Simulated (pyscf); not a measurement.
9 small inorganic steps of one kind (four-centre exchange, closed-shell): reaction energy in kJ/mol, from the separated reactants or the lowest minimum found. Single points on ωB97X-D3(BJ)/def2-SVP structures (PySCF, gas phase). Functionals in def2-TZVP; the last column is ωB97M-D3(BJ)/def2-TZVP. Rows were drawn at random from the steps of this kind and element class whose saddle was verified and whose references are stable.

```tsv
step	PBE	PBE0-D3(BJ)	r²SCAN	ωB97M-D3(BJ)
`[OH][AsH2]` + `[H][H]` → `[AsH3]` + `[OH2]`	-48.4	-54.5	-48.1	-51.1
`[OH][AsH][AsH2]` + `[H][H]` → `[AsH2][AsH2]` + `[OH2]`	___	-48.6	-39.4	-46.7
`[O]=[PH]` + `[OH2]` → `[O]=[P][OH]` + `[H][H]`	-130.3	-126.1	-137.9	-130.6
`[OH][AsH2]` + `[AsH3]` → `[OH][AsH][AsH2]` + `[H][H]`	-21.8	-20.1	-22.1	-8.9
`[AsH2][O][AsH2]` + `[H][H]` → `[OH][AsH2]` + `[AsH3]`	-41.5	-42.4	-37.9	-40.3
`[AsH3]` + `[AsH3]` -> `[AsH2][AsH2]` + `[H][H]`	-14.1	-14.1	-13.4	-4.5
`[OH][PH][PH2]` + `[H][H]` -> `[PH2][PH2]` + `[OH2]`	___	-25.1	-16.4	-21.4
`[O]=[AsH]` + `[AsH3]` → `[O]=[As][AsH2]` + `[H][H]`	-47.6	-42.6	-47.7	-28.2
`[OH][As]=[AsH]` + `[H][H]` → `[AsH]=[AsH]` + `[OH2]`	-23.6	-35.3	-22.0	-34.6
```

Question: Fill in the missing entries.

Answer: 
- `[OH][AsH][AsH2]` + `[H][H]` → `[AsH2][AsH2]` + `[OH2]`, PBE: -40.7
- `[OH][PH][PH2]` + `[H][H]` -> `[PH2][PH2]` + `[OH2]`, PBE: -20.6

Differences from the last column (kJ/mol): PBE: mean -2.5, median +0.2, mean size 7.1, lower in 4 of 9; PBE0-D3(BJ): mean -4.7, median -3.4, mean size 5.7, lower in 8 of 9; r²SCAN: mean -2.1, median +2.3, mean size 8.8, lower in 4 of 9. PBE is closest for row 3 (0.2 kJ/mol apart) and farthest for row 8 (19.4 kJ/mol). PBE, r²SCAN and M06-2X carry no added dispersion term. The last column is a level with limits of its own. Elements up to Kr have no core potential and no relativistic terms here.
